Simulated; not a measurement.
Input file for the program: R-wB97M-V/def2-TZVPPD on CH6Si (SMILES C[SiH3]). Files ending in .json are basis or fitting sets from the Basis Set Exchange.

Input:
```yaml
crystal:
  periodic: [false, false, false]
  atoms:
    - {symbol: C, position_ang: [1.27897069, 0.14445962, 3.16677539]}
    - {symbol: Si, position_ang: [-0.52635579, -0.32097084, 3.01855756]}
    - {symbol: H, position_ang: [1.41912694, 0.92613673, 3.91565595]}
    - {symbol: H, position_ang: [1.64436436, 0.51157679, 2.20710720]}
    - {symbol: H, position_ang: [1.88013573, -0.71740615, 3.46223487]}
    - {symbol: H, position_ang: [-1.06177774, -0.82566827, 4.30731989]}
    - {symbol: H, position_ang: [-0.72512901, -1.38607267, 2.00199402]}
    - {symbol: H, position_ang: [-1.35151775, 0.84637198, 2.61466566]}
basis:
  gaussian:
    orbitals: def2-TZVPPD.json
hamiltonian:
  xc: {name: wB97M-V}
scf: {lower_state_search: off}
```

The head of its log:

```
WARN dft: RAYON_NUM_THREADS=2 ignored (pool sized by the plan → 2); use --threads N
Functional definition: wB97M-V
these checks for a lower state are left out or cut short: stability, starts, cluster_reference, orbital_swaps, neighbouring_geometries, increment
integrals: 0.10 GiB planned
838 factors; their error is unknown
integrals: 0.14 GiB planned
273 factors; integrals over basis functions are off by at most 1.4e-5 eV
mean field: 0.98 GiB planned
mean field evaluation 1: about -9008.8839 eV, gradient 3.5e1 eV
mean field evaluation 2: about -9009.9577 eV, gradient 2.6e1 eV
```

Q: Predict the final total energy.

A: -331.1674 hartree.
